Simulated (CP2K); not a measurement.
# SiF2 (SMILES F[Si]F): PBE0/def2-TZVP

Aim: the vertical singlet–triplet gap of SiF2 at PBE0/def2-TZVP, from 2 runs. 

Program for the calculation: CP2K 2026.2.

2 further runs of the same task are left out: 1 that didn't finish, 1 set aside as unsound or not needed.

## 1. Starting point

SiF2 has 3 atoms, charge 0, and is taken as a singlet. As SMILES, `F[Si]F`. The shape is that of a PBE0-D4/def2-TZVP optimisation.

Bond lengths: F1–Si2 1.602 Å, Si2–F3 1.602 Å. Angles: F1–Si2–F3 100.6°.

## 2. A single-point energy at PBE0/def2-TZVP

The input, job.inp:

```
&GLOBAL
  PROJECT_NAME job
  RUN_TYPE ENERGY
  PRINT_LEVEL MEDIUM
&END GLOBAL
&FORCE_EVAL
  METHOD QUICKSTEP
  &DFT
    BASIS_SET_FILE_NAME ./def2_tzvp.basis
    POTENTIAL_FILE_NAME POTENTIAL
    # Quickstep
    &QS
      METHOD GAPW
      EPS_DEFAULT 1.0E-10
    &END QS
    &MGRID
      CUTOFF 280
      REL_CUTOFF 50
      NGRIDS 4
    &END MGRID
    # isolated system
    &POISSON
      PERIODIC NONE
      POISSON_SOLVER MULTIPOLE
    &END POISSON
    # self-consistent field
    &SCF
      SCF_GUESS ATOMIC
      EPS_SCF 1.0E-07
      MAX_SCF 100
      ADDED_MOS 10
      &DIAGONALIZATION
        ALGORITHM STANDARD
      &END DIAGONALIZATION
      &MIXING
        METHOD DIRECT_P_MIXING
        ALPHA 0.4
      &END MIXING
    &END SCF
    # functional
    &XC
      &XC_FUNCTIONAL
        &HYB_GGA_XC_PBEH
        &END HYB_GGA_XC_PBEH
      &END XC_FUNCTIONAL
      &HF
        FRACTION 0.25
        &SCREENING
          EPS_SCHWARZ 1.0E-10
        &END SCREENING
        &MEMORY
          MAX_MEMORY 1050
        &END MEMORY
      &END HF
    &END XC
    &PRINT
      &MOMENTS
        PERIODIC F
        REFERENCE COM
        MAX_MOMENT 1
      &END MOMENTS
      &MO ON
        ENERGIES T
        OCCUPATION_NUMBERS T
        NDIGITS 6
        &EACH
          QS_SCF 0
        &END EACH
        ADD_LAST NUMERIC
      &END MO
      &LOWDIN ON
      &END LOWDIN
      &HIRSHFELD OFF
      &END HIRSHFELD
    &END PRINT
  &END DFT
  &SUBSYS
    &CELL
      ABC 8 9.4 7.6
      PERIODIC NONE
    &END CELL
    &COORD
      UNIT bohr
      F      0.3142615     2.3561105     0.4335032
      Si    -1.1241981    -0.0876833    -0.6237986
      F      0.8099366    -2.2684272     0.1902954
    &END COORD
    &TOPOLOGY
      &CENTER_COORDINATES
      &END CENTER_COORDINATES
    &END TOPOLOGY
    &KIND F
      BASIS_SET def2-TZVP
      POTENTIAL ALL
      LEBEDEV_GRID 194
      RADIAL_GRID 100
    &END KIND
    &KIND Si
      BASIS_SET def2-TZVP
      POTENTIAL ALL
      LEBEDEV_GRID 194
      RADIAL_GRID 100
    &END KIND
  &END SUBSYS
&END FORCE_EVAL
```

Started as:

```console
$ OMP_NUM_THREADS=1 cp2k.psmp job.inp > job.out
```

The program printed:

```text
CP2K| version string:                                       CP2K version 2026.2
[...]
 GLOBAL| Method name                                                        CP2K
[...]
 GLOBAL| Run type                                                         ENERGY
[...]
 DFT| Spin restricted Kohn-Sham (RKS) calculation                            RKS
 DFT| Multiplicity                                                             1
[...]
 DFT| Charge                                                                   0
[...]
 FUNCTIONAL| HYB_GGA_XC_PBEH:
[...]
 QS| Method:                                                                GAPW
[...]
 QS| Density cutoff [a.u.]:                                                140.0
[...]
 QS| Relative density cutoff [a.u.]:                                        25.0
[...]
                             - Atoms:                                          3
[...]
                             - Spherical basis functions:                     99
[...]
 Number of electrons:                                                         32
[...]
     1 P_Mix/Diag. 0.40E+00    3.8     0.25548907      -489.1543999604 -4.89E+02
[...]
    16 DIIS/Diag.  0.53E-07    0.6     5.6259E-09      -489.0597498845  2.84E-13
  *** SCF run converged in    16 steps ***
[...]
  Overlap energy of the core charge distribution:               0.00000006045144
  Self energy of the core charge distribution:               -334.78718661432390
  Core Hamiltonian energy:                                   -171.17439215202182
  Hartree energy:                                              47.05345492045581
  Exchange-correlation energy:                                -10.10111904603176
  Hartree-Fock Exchange energy:                               -10.12972859819000
[...]
                     Mulliken Population Analysis
 #  Atom  Element  Kind  Atomic population                           Net charge
       1     F        1          9.270516                             -0.270516
       2     Si       2         13.459224                              0.540776
       3     F        1          9.270259                             -0.270259
 # Total charge                             32.000000                 -0.000000
[...]
  Dipole moment [Debye]
    X= -0.9323132E+00 Y= -0.7650209E-01 Z= -0.5145331E+00  Total=      1.0676164
 ENERGY| Total FORCE_EVAL ( QS ) energy [hartree]           -489.059749884451492
[...]
```

It took 14 s on 1 thread of AMD EPYC 9R45 (Zen 5), shared host; peak memory 0.52 GiB.

## 3. The triplet

The input, mol.inp:

```
&FORCE_EVAL
  METHOD QS
  &DFT
    BASIS_SET_FILE_NAME ./def2_tzvp.basis
    POTENTIAL_FILE_NAME POTENTIAL
    CHARGE 0
    MULTIPLICITY 3
    UKS T
    &QS
      METHOD GAPW
      EPS_DEFAULT 1.0E-10
    &END
    &MGRID
      CUTOFF 280
      REL_CUTOFF 50
      NGRIDS 4
    &END
    ! no periodic images
    &POISSON
      PERIODIC NONE
      POISSON_SOLVER MULTIPOLE
    &END
    &SCF
      SCF_GUESS ATOMIC
      EPS_SCF 1.0E-07
      MAX_SCF 150
      ADDED_MOS 3
      &DIAGONALIZATION
        ALGORITHM STANDARD
      &END
      &MIXING
        METHOD DIRECT_P_MIXING
        ALPHA 0.4
      &END
    &END
    ! exchange and correlation
    &XC
      &XC_FUNCTIONAL
        &HYB_GGA_XC_PBEH
        &END
      &END
      ! exact exchange
      &HF
        FRACTION 0.25
        &SCREENING
          EPS_SCHWARZ 1.0E-10
          SCREEN_ON_INITIAL_P F
        &END
        &INTERACTION_POTENTIAL
          POTENTIAL_TYPE COULOMB
        &END
        &MEMORY
          MAX_MEMORY 1050
        &END
      &END
    &END
    &PRINT
      &MOMENTS
        PERIODIC F
        REFERENCE COM
        MAX_MOMENT 1
      &END
      &MO ON
        ENERGIES T
        OCCUPATION_NUMBERS T
        NDIGITS 6
        &EACH
          QS_SCF 0
        &END
        ADD_LAST NUMERIC
      &END
      &LOWDIN ON
      &END
      &HIRSHFELD OFF
      &END
    &END
  &END
  &SUBSYS
    ! vacuum box
    &CELL
      ABC [angstrom] 8 9.4 7.6
      PERIODIC NONE
    &END
    &COORD
      F      0.166300     1.246800     0.229400
      Si    -0.594900    -0.046400    -0.330100
      F      0.428600    -1.200400     0.100700
    &END
    &TOPOLOGY
      &CENTER_COORDINATES
      &END
    &END
    &KIND F
      BASIS_SET def2-TZVP
      POTENTIAL ALL
      LEBEDEV_GRID 194
      RADIAL_GRID 100
    &END
    &KIND Si
      BASIS_SET def2-TZVP
      POTENTIAL ALL
      LEBEDEV_GRID 194
      RADIAL_GRID 100
    &END
  &END
&END
&GLOBAL
  PROJECT_NAME mol
  RUN_TYPE ENERGY
  PRINT_LEVEL MEDIUM
&END
```

Started as:

```console
$ OMP_NUM_THREADS=1 cp2k.psmp mol.inp > mol.out
```

The program printed:

```text
CP2K| version string:                                       CP2K version 2026.2
[...]
 GLOBAL| Method name                                                        CP2K
[...]
 GLOBAL| Run type                                                         ENERGY
[...]
 DFT| Spin unrestricted (spin-polarized) Kohn-Sham calculation               UKS
 DFT| Multiplicity                                                             3
[...]
 DFT| Charge                                                                   0
[...]
 FUNCTIONAL| HYB_GGA_XC_PBEH:
[...]
 QS| Method:                                                                GAPW
[...]
 QS| Density cutoff [a.u.]:                                                140.0
[...]
 QS| Relative density cutoff [a.u.]:                                        25.0
[...]
                             - Atoms:                                          3
[...]
                             - Spherical basis functions:                     99
[...]
 Number of electrons:                                                         17
[...]
     1 P_Mix/Diag. 0.40E+00    4.2     0.33720750      -489.2143782470 -4.89E+02
[...]
    15 DIIS/Diag.  0.35E-06    1.0     0.00000005      -488.9471668119  1.71E-13
  *** SCF run converged in    15 steps ***
[...]
  Overlap energy of the core charge distribution:               0.00000006045143
  Self energy of the core charge distribution:               -334.78718661432390
  Core Hamiltonian energy:                                   -171.12399968122372
  Hartree energy:                                              47.13547091675301
  Exchange-correlation energy:                                -10.11052785996883
  Hartree-Fock Exchange energy:                               -10.14122526621104
[...]
  Ideal and single determinant S**2 :                    2.000000       2.001457
[...]
                     Mulliken Population Analysis
 #  Atom  Element  Kind  Atomic population (alpha,beta) Net charge  Spin moment
       1     F        1         4.673550     4.585567    -0.259118     0.087983
       2     Si       2         7.652921     5.828877     0.518202     1.824045
       3     F        1         4.673529     4.585556    -0.259085     0.087973
 # Total charge and spin       17.000000    15.000000    -0.000000     2.000000
[...]
  Dipole moment [Debye]
    X= -0.1605041E+01 Y= -0.1275636E+00 Z= -0.8926787E+00  Total=      1.8410067
 ENERGY| Total FORCE_EVAL ( QS ) energy [hartree]           -488.947166811913291
[...]
```

Run time: 20 s. Hardware: 1 thread of AMD EPYC 9R45 (Zen 5), shared host; peak memory 0.59 GiB.

## 4. Results

At PBE0/def2-TZVP:

```
                                        quantity          value
                           singlet: total energy  -489.05975 Eh
                          singlet: dipole moment         1.07 D
                            singlet: HOMO energy       -8.24 eV
                            singlet: LUMO energy       -2.07 eV
                          singlet: HOMO–LUMO gap        6.17 eV
                           triplet: total energy  -488.94717 Eh
                          triplet: dipole moment         1.84 D
     triplet: HOMO energy (highest over α and β)       -5.19 eV
      triplet: LUMO energy (lowest over α and β)       -5.10 eV
                                   triplet: ⟨S²⟩          2.001
vertical energy of the triplet above the singlet       3.064 eV
```

In words: At this shape the triplet lies 3.06 eV (296 kJ/mol) above the singlet.
